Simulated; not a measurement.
Which isomer of CH6SSi gives these data?

These gas-phase data were calculated for one isomer of CH6SSi at BLYP-D3(BJ)/def2-SVP (harmonic, unscaled wavenumbers; equilibrium rotational constants with average atomic masses):

```
rotational constants            : 20.16, 3.016, 2.793 GHz
all wavenumbers above 1500 cm⁻¹ : 3033, 2974, 2566, 2183, 2163, 2143
```

Candidates:

(1) `CS[SiH3]`, a singlet
(2) `[SiH3]CS`, a singlet
(3) `C[SiH2]S`, a singlet

Task: Assign the data to one candidate and say why.

Result: Candidate (2). The band at 2566 cm⁻¹ lies where the S–H stretch is expected; (1) has no mode between 2500 and 2800 cm⁻¹. 3 modes lie between 2000 and 2380 cm⁻¹, one for each Si–H bond, while (3) has 2.

The same quantities for all candidates:

|  | rotational constants (GHz) | wavenumbers above 1500 cm⁻¹ | E above the lowest, BLYP-D3(BJ)/def2-SVP (kcal/mol) |
| --- | --- | --- | --- |
| (1) | 13.46, 4.102, 3.336 | 3072, 3057, 2964, 2183, 2141, 2140 | 12.2 |
| (2) | 20.16, 3.016, 2.793 | 3033, 2974, 2566, 2183, 2163, 2143 | 25.5 |
| (3) | 14.2, 3.705, 3.104 | 3053, 3047, 2960, 2577, 2143, 2143 | 0.0 |

Harmonic stretches to hydrogen usually lie a few per cent above observed fundamentals. Each candidate is one conformer. Programs: an electronic-structure code.

Run times: 6 timed runs behind this (inputs of 9 atoms) took 5.7 to 37 s of wall time each (median 21 s), on one thread of Intel Xeon 6975P-C (Granite Rapids). Launch command: `dft run input.yaml --threads 1 --pin off --max-ram 2610MiB --events-out events.jsonl --progress --plain --runs-dir runs`. The hosts were shared, so the times are rough. The program was a development build.
